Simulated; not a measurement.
**What a trial cell of BaCd3 relaxes into**

All numbers below come from DFT PBE, scalar-relativistic, plane waves, PAW. Cutoff 420 eV, Γ-centred k mesh, Gaussian smearing, no spin polarisation in the final step.

The start puts BaCd3 on the A15 structure type (Pm-3n, No. 223), with Ba in place of Si, Cd in place of Cr, at a guessed volume.

```yaml
crystal:
  lattice:
    - [6.09496, 0.00000, 0.00000]
    - [0.00000, 6.09496, 0.00000]
    - [0.00000, 0.00000, 6.09496]
  atoms:
    - { symbol: Ba, position: [0.00000, 0.00000, 0.00000] }
    - { symbol: Ba, position: [0.50000, 0.50000, 0.50000] }
    - { symbol: Cd, position: [0.00000, 0.50000, 0.25000] }
    - { symbol: Cd, position: [0.00000, 0.50000, 0.75000] }
    - { symbol: Cd, position: [0.25000, 0.00000, 0.50000] }
    - { symbol: Cd, position: [0.75000, 0.00000, 0.50000] }
    - { symbol: Cd, position: [0.50000, 0.75000, 0.00000] }
    - { symbol: Cd, position: [0.50000, 0.25000, 0.00000] }
```

Cell and atoms relax at zero pressure; the relaxation can't lower the symmetry of the start. After a coarse first stage the cell is made exact in the group found at 0.06 Å.

Energies over the elements count from the elements' standard structures at the same level, with no empirical corrections.

Problem. Describe the relaxed structure.

Solution. It keeps Pm-3n (No. 223). The result has the A15 structure. Conventional cell: a = 6.349 Å. Around Ba lie 12 Cd at 3.55 Å; Cd is coordinated by 2 Cd at 3.17 Å, 4 Ba at 3.55 Å and 8 Cd at 3.89 Å.

```cif
data_structure
_symmetry_space_group_name_H-M 'Pm-3n'
_symmetry_Int_Tables_number 223
_cell_length_a 6.3490
_cell_length_b 6.3490
_cell_length_c 6.3490
_cell_angle_alpha 90.000
_cell_angle_beta 90.000
_cell_angle_gamma 90.000
_cell_volume 255.93
loop_
_atom_site_label
_atom_site_type_symbol
_atom_site_symmetry_multiplicity
_atom_site_Wyckoff_symbol
_atom_site_fract_x
_atom_site_fract_y
_atom_site_fract_z
_atom_site_occupancy
Ba1 Ba 2 a 0.00000 0.00000 0.00000 1
Cd1 Cd 6 c 0.00000 0.50000 0.25000 1
```

Problem. What are its volume, energy, density and gap?

Solution. The volume per atom is 31.99 Å³. The density is 6.16 g/cm³. The energy over the elements is -0.16 eV/atom and the gap on the 6×6×6 mesh is 0 eV (a metal).

The final run used a 6×6×6 mesh on its 8-atom cell and 0.10 eV smearing. The k mesh leaves about 4 meV/atom of noise in metals. A structure relaxed within its symmetry needn't be a true minimum. The steps took of the order of 90 core-seconds in all.

Cost: 3 runs of about 1.5 core-minutes in all, on Intel Xeon 6975P-C (Granite Rapids) (shared hosts).